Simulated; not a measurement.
# C2H6O ··· C2H6S

The pair of C2H6O (SMILES CCO, atoms 1–9) and C2H6S (SMILES CSC, atoms 10–18), both closed shells, in one local arrangement (a lower one may exist), relaxed at PBE0-D4/def2-TZVP:

| atom | x (Å) | y (Å) | z (Å) |
| --- | --- | --- | --- |
| C1 | 0.2946 | -0.9094 | -2.3583 |
| C2 | -0.5418 | 0.1221 | -1.6352 |
| O3 | 0.2412 | 1.1631 | -1.0725 |
| H4 | -0.3368 | -1.7128 | -2.7464 |
| H5 | 1.0320 | -1.3484 | -1.6827 |
| H6 | 0.8268 | -0.4669 | -3.2066 |
| H7 | -1.0595 | -0.3381 | -0.7907 |
| H8 | -1.3034 | 0.5377 | -2.3088 |
| H9 | 0.7222 | 1.5967 | -1.7820 |
| C10 | -1.0997 | 0.9234 | 2.1403 |
| S11 | -0.6617 | -0.8171 | 2.0470 |
| C12 | 1.1063 | -0.6535 | 1.7698 |
| H13 | -0.6228 | 1.4008 | 2.9988 |
| H14 | -2.1816 | 0.9777 | 2.2668 |
| H15 | -0.8167 | 1.4403 | 1.2217 |
| H16 | 1.5962 | -0.1932 | 2.6305 |
| H17 | 1.5072 | -1.6590 | 1.6363 |
| H18 | 1.2976 | -0.0636 | 0.8718 |

Basis: def2-TZVPPD, with def2-QZVPPD for the basis limit; cores frozen in the correlated methods. B3LYP uses VWN-RPA correlation. Extrapolation: Hartree–Fock as exp(−7.88 √X), correlation as X^−2.97. Interaction energies count from these two fragments, frozen as in the pair, with the counterpoise correction; negative means bound.

Question: What is the interaction energy by CCSD(T) at an estimated basis limit (MP2 extrapolated from triple and quadruple zeta, plus CCSD(T) − MP2 in triple zeta)? (Judge from chemistry; the value comes from the calculation.)

Answer: Computed: -3.92 kcal/mol. Hartree–Fock alone gives 0.05 kcal/mol at the basis limit, so without correlation the pair would not bind at this distance. It counts from the two fragments frozen as in the pair.

The same quantity by other methods in triple zeta, and each one's difference from that estimate:
| method | E_int (kcal/mol) | difference |
| --- | --- | --- |
| PBE-D4 | -4.10 | -0.18 |
| revPBE-D4 | -3.64 | 0.28 |
| BLYP-D4 | -3.77 | 0.15 |
| r2SCAN-D4 | -3.63 | 0.29 |
| B97M-V | -3.80 | 0.12 |
| PBE0-D4 | -3.98 | -0.06 |
| B3LYP-D4 | -3.96 | -0.04 |
| HSE06-D4 | -3.94 | -0.02 |
| wB97X-V | -3.87 | 0.05 |
| wB97M-V | -3.81 | 0.11 |
| B2PLYP | -2.11 | 1.81 |
| HF | 0.05 | 3.97 |
| MP2 | -3.73 | 0.19 |
| CCSD | -2.95 | 0.97 |
| CCSD(T) | -3.52 | 0.40 |
Differences are method less estimate.

Basis-set superposition shift (counterpoise-corrected less uncorrected): CCSD(T) 0.93; MP2 0.91; HF 0.08; PBE0-D4 0.09; wB97M-V 0.12 kcal/mol.

T1 diagnostic: at most 0.010.

For scale, one of the runs: CCSD(T)/def2-TZVPPD, 443 basis functions, launched by `dft run in.yaml --threads 2 --pin off --events-out ev --progress --plain --max-ram 22528MiB --backend cuda --devices 0, --max-vram 18GiB`. Time: 19 s of wall clock on 2 CPU threads of an AMD EPYC 7R13 and a share of one NVIDIA H100; the host was shared. Peak host memory: 2.2 GiB.
